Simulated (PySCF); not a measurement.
# One shape, several levels: doublet [P4]+

We compute a comparison of 6 runs (UHF/STO-3G, U-wB97M-V/def2-SVPD, U-wB97X/def2-SVPD, UB3LYP/def2-SVPD, UBHLYP/def2-SVPD, UPBE0/def2-SVPD) of doublet [P4]+. The job is set up through a Python script.

Program for the calculation: PySCF 2.14.0.

1 further run of the same task is left out (set aside as unsound or not needed). Runs told in other sessions of the task aren't counted.

## 1. Starting point

The species is [P4]+ (4 atoms), meant as a doublet with charge +1. As SMILES of the parent species, `P12P3P1P23`. The coordinates come from a PBE0-D4/def2-TZVP relaxation. That shape belongs to the parent species and isn't relaxed for this state.

Bond lengths: P1–P2 2.184 Å, P1–P3 2.184 Å, P2–P3 2.184 Å, P1–P4 2.184 Å, P2–P4 2.184 Å, P3–P4 2.184 Å. Some angles: P1–P2–P3 60.0°, P1–P2–P4 60.0°, P3–P2–P4 60.0°, P2–P1–P3 60.0°, P2–P1–P4 60.0°, P3–P1–P4 60.0°, P1–P3–P2 60.0°, P1–P3–P4 60.0°, P2–P3–P4 60.0°, P1–P4–P2 60.0°.

## 2. The energy at UHF/STO-3G (run 1)

job.py reads:

```python
from pyscf import gto, scf

mol = gto.M(
    atom='''
P   -0.724800  -0.100000   1.119400
P    1.294900   0.109800   0.315700
P   -0.185000  -1.091700  -0.749800
P   -0.385100   1.081900  -0.685200
''',
    basis='sto-3g',
    max_memory=1860,
    verbose=3,
    charge=1,
    spin=1,
)

hf = scf.UHF(mol)
hf.conv_tol = 1e-10
hf.kernel()
if not hf.converged:
    hf = hf.newton().run(hf.mo_coeff, hf.mo_occ)

energy = hf.e_tot
print(f'total energy: {energy:.8f} hartree')
```

The run is started by

```sh
OMP_NUM_THREADS=1 python job.py
```

Output:

```text
converged SCF energy = -1347.43387678631  <S^2> = 0.77968096  2S+1 = 2.0294639
total energy: -1347.43387679 hartree
```

Run time: 0.64 s. Hardware: 1 thread of Intel Xeon 6975P-C (Granite Rapids), shared host; peak memory 0.1 GiB.

## 3. A single-point energy at U-wB97M-V/def2-SVPD (run 2)

run.py reads:

```python
from pyscf import gto, dft

mol = gto.M(
    atom='''
P     -1.369673    -0.188973     2.115359
P      2.447006     0.207492     0.596587
P     -0.349599    -2.063014    -1.416917
P     -0.727734     2.044495    -1.294840
''',
    max_memory=1860,
    unit='bohr',
    basis='def2-svpd',
    verbose=3,
    charge=1,
    spin=1,
)

mf = dft.UKS(mol, xc='wb97m-v')
mf.conv_tol = 1e-10
mf.nlcgrids.level = 1
mf.grids.level = 5
mf.kernel()
if not mf.converged:
    mf = mf.newton().run(mf.mo_coeff, mf.mo_occ)

e_final = mf.e_tot
print(f'total energy: {e_final:.8f} hartree')
```

The run is started by

```sh
OMP_NUM_THREADS=1 python run.py
```

Output:

```text
WARN: HOMO -0.284804490293519 >= LUMO -0.28480449029352

converged SCF energy = -1364.62234303132  <S^2> = 0.75323242  2S+1 = 2.0032298
total energy: -1364.62234303 hartree
```

Run time: 2.3 min. Hardware: 1 thread of Intel Xeon 6975P-C (Granite Rapids), shared host; peak memory 0.56 GiB.

Run 3 isn't shown in full; the table further down has it.

## 4. The energy at UB3LYP/def2-SVPD (run 4)

run.py reads:

```python
from pyscf import gto, dft

molecule = gto.M(
    atom=[
    ('P', (-0.724800, -0.100000, 1.119400)),
    ('P', (1.294900, 0.109800, 0.315700)),
    ('P', (-0.185000, -1.091700, -0.749800)),
    ('P', (-0.385100, 1.081900, -0.685200)),
],
    max_memory=1860,
    spin=1,
    verbose=3,
    charge=1,
    basis='def2-svpd',
)

mf = dft.UKS(molecule)
mf.xc = 'b3lyp'
mf.grids.level = 5
mf.conv_tol = 1e-10
mf.kernel()
if not mf.converged:
    mf = mf.newton().run(mf.mo_coeff, mf.mo_occ)

e_final = mf.e_tot
print('E = %.10f Eh' % e_final)
```

The run is started by

```sh
OMP_NUM_THREADS=1 python run.py
```

Output:

```text
converged SCF energy = -1364.74402757174  <S^2> = 0.75435604  2S+1 = 2.0043513
E = -1364.7440275717 Eh
```

It took 32 s on 1 thread of Intel Xeon 6975P-C (Granite Rapids), shared host; peak memory 0.5 GiB.

Run 5 isn't shown in full; the table further down has it.

## 5. The energy at UPBE0/def2-SVPD (run 6)

job.py reads:

```python
from pyscf import gto, dft

mol = gto.M(
    atom='''
P   -0.724800  -0.100000   1.119400
P    1.294900   0.109800   0.315700
P   -0.185000  -1.091700  -0.749800
P   -0.385100   1.081900  -0.685200
''',
    basis='def2-svpd',
    verbose=3,
    spin=1,
    charge=1,
    max_memory=1860,
)

mf = dft.UKS(mol)
mf.xc = 'pbe0'
mf.grids.level = 5
mf.conv_tol = 1e-10
mf.kernel()
if not mf.converged:
    mf = mf.newton().run(mf.mo_coeff, mf.mo_occ)

energy = mf.e_tot
print(f'total energy: {energy:.8f} hartree')
```

The run is started by

```sh
OMP_NUM_THREADS=1 python job.py
```

Output:

```text
converged SCF energy = -1364.18215937968  <S^2> = 0.75596933  2S+1 = 2.0059604
total energy: -1364.18215938 hartree
```

Run time: 35 s. Hardware: 1 thread of Intel Xeon 6975P-C (Granite Rapids), shared host; peak memory 0.5 GiB.

## 6. Overview of the runs

```
run                level  integration grid  nlc grid   energy (Eh)  HOMO energy (eV)  LUMO energy (eV)   ⟨S²⟩  wall time
  1           UHF/STO-3G                 –         –  -1347.433877            -13.56             -5.60  0.780     0.64 s
  2  U-wB97M-V/def2-SVPD                 5         1  -1364.622343            -15.50             -9.69  0.753    2.3 min
  3    U-wB97X/def2-SVPD                 5         –  -1364.655148            -15.76             -9.70  0.757       24 s
  4     UB3LYP/def2-SVPD                 5         –  -1364.744028            -13.31            -11.86  0.754       32 s
  5     UBHLYP/def2-SVPD                 5         –  -1364.666120            -14.38            -10.73  0.759       19 s
  6      UPBE0/def2-SVPD                 5         –  -1364.182159            -13.60            -11.75  0.756       35 s
```

## 7. Outcome

| quantity | value |
| --- | --- |
| run 6: total energy | -1364.18216 Eh |
| run 6: HOMO energy (highest over α and β) | -13.60 eV |
| run 6: LUMO energy (lowest over α and β) | -11.75 eV |
| run 6: ⟨S²⟩ | 0.756 |

In words: Totals of different functionals can't be ranked against each other. In run 1 the basis is minimal, so the values are rough. All runs together took 4.2 min, the longest 2.3 min.
